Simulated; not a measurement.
Breaking the S1–H2 bond in SH (multiplicity 2 held). Energies count from the point at 1.347 Å.


U- levels take the lowest unrestricted solution at each point, which mixes spins at long bonds. Active spaces are followed from rest. Curves can end on different states.

Frozen-core correlation.

Programs: an electronic-structure code with Gaussian orbitals. Values without a source in brackets are computed.

U-PBE/cc-pV(T+d)Z gives 87.87 kcal/mol for the energy at R = 5.389 Å.

Q: Predict the shift from PBE, with its sign, for: U-r2SCAN/cc-pV(T+d)Z, U-wB97X-V/cc-pV(T+d)Z, U-MP2/cc-pV(T+d)Z, U-CCSD(T)/cc-pV(T+d)Z, SC-NEVPT2 on CASSCF(7,5)/cc-pV(T+d)Z, FIC-MRCISD+Q on CASSCF(7,5)/cc-pV(T+d)Z.

A: U-r2SCAN/cc-pV(T+d)Z 0.75; U-wB97X-V/cc-pV(T+d)Z 0.88; U-MP2/cc-pV(T+d)Z -5.31; U-CCSD(T)/cc-pV(T+d)Z -3.33; SC-NEVPT2 on CASSCF(7,5)/cc-pV(T+d)Z -5.52; FIC-MRCISD+Q on CASSCF(7,5)/cc-pV(T+d)Z -3.37 kcal/mol. 2 of 6 lie above PBE; the widest gap is to SC-NEVPT2 on CASSCF(7,5)/cc-pV(T+d)Z.

Doubts at one or more of the structures used: a spin-contaminated determinant (U-PBE/cc-pV(T+d)Z, U-r2SCAN/cc-pV(T+d)Z, U-wB97X-V/cc-pV(T+d)Z, U-MP2/cc-pV(T+d)Z, U-CCSD(T)/cc-pV(T+d)Z).
